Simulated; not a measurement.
Species: C2H3O2, charge 0, doublet. C2H3O2 (SMILES [C](OC)=O, doublet).
B3LYP-D3(BJ)/def2-TZVP minimum from the program:
```xyz
7

C     -0.9614    -0.0741     0.0045
O     -0.8574    -1.2555    -0.0092
O     -0.0521     0.8706     0.0100
C      1.3414     0.4223    -0.0028
H      1.9343     1.3307     0.0041
H      1.5358    -0.1804     0.8822
H      1.5258    -0.1605    -0.9030
```
Charge 0, spin multiplicity 2.

Property: enthalpy of formation at 298 K (by atomisation, with harmonic B3LYP-D3(BJ) thermal terms and the atoms' measured values of the G2/97 table; no spin-orbit terms), in kJ/mol. Open shells are spin-unrestricted; no spin-orbit coupling. Cores are frozen in correlated methods. Rows without X2C or -DK are non-relativistic. CBS(X,Y): correlation extrapolated as X^-3, Hartree-Fock from the larger set. A bracket is a step between two methods taken in the basis named. Functionals run without relativity, which enters their misses. '+ core + X2C': CCSD(T) terms for core correlation (cc-pwCVTZ) and scalar relativity (cc-pVTZ-DK). For partners of very few electrons the exact lower level stands in for a higher one.

```json
[
 {"level": "HF/cc-pVDZ", "program": "unnamed code", "enthalpy of formation at 298 K (kJ/mol)": "799.4", "difference against the last row": "965.7"},
 {"level": "B3LYP/def2-TZVPD", "program": "unnamed code", "enthalpy of formation at 298 K (kJ/mol)": "-152.8", "difference against the last row": "13.5"},
 {"level": "r2SCANh/def2-TZVPD", "program": "unnamed code", "enthalpy of formation at 298 K (kJ/mol)": "-154.0", "difference against the last row": "12.3"},
 {"level": "wB97M-V/def2-TZVPD", "program": "unnamed code", "enthalpy of formation at 298 K (kJ/mol)": "-166.0", "difference against the last row": "0.3"},
 {"level": "MP2/cc-pVTZ", "program": "unnamed code", "enthalpy of formation at 298 K (kJ/mol)": "-161.8", "difference against the last row": "4.5"},
 {"level": "MP2/cc-pVQZ", "program": "unnamed code", "enthalpy of formation at 298 K (kJ/mol)": "-212.6", "difference against the last row": "-46.3"},
 {"level": "MP2/CBS(cc-pVTZ,cc-pVQZ)", "program": "unnamed code", "enthalpy of formation at 298 K (kJ/mol)": "-245.7", "difference against the last row": "-79.4"},
 {"level": "CCSD/cc-pVDZ", "program": "unnamed code", "enthalpy of formation at 298 K (kJ/mol)": "123.8", "difference against the last row": "290.1"},
 {"level": "CCSD(T)/cc-pVDZ", "program": "unnamed code", "enthalpy of formation at 298 K (kJ/mol)": "78.5", "difference against the last row": "244.8"},
 {"level": "CCSD(T)/cc-pVQZ", "program": "unnamed code", "enthalpy of formation at 298 K (kJ/mol)": "-122.2", "difference against the last row": "44.1"},
 {"level": "CCSD(T)/CBS(cc-pVTZ,cc-pVQZ)", "program": "unnamed code", "enthalpy of formation at 298 K (kJ/mol)": "-153.6", "difference against the last row": "12.7"},
 {"level": "CCSDT(Q)/cc-pVDZ", "program": "unnamed code", "enthalpy of formation at 298 K (kJ/mol)": "73.6", "difference against the last row": "239.9"},
 {"level": "CCSD(T)/CBS(cc-pVTZ,cc-pVQZ) + [CCSDT(Q) - CCSD(T)]/cc-pVDZ + core + X2C", "program": "unnamed code", "enthalpy of formation at 298 K (kJ/mol)": "-166.3", "difference against the last row": "0.0"}
]
```
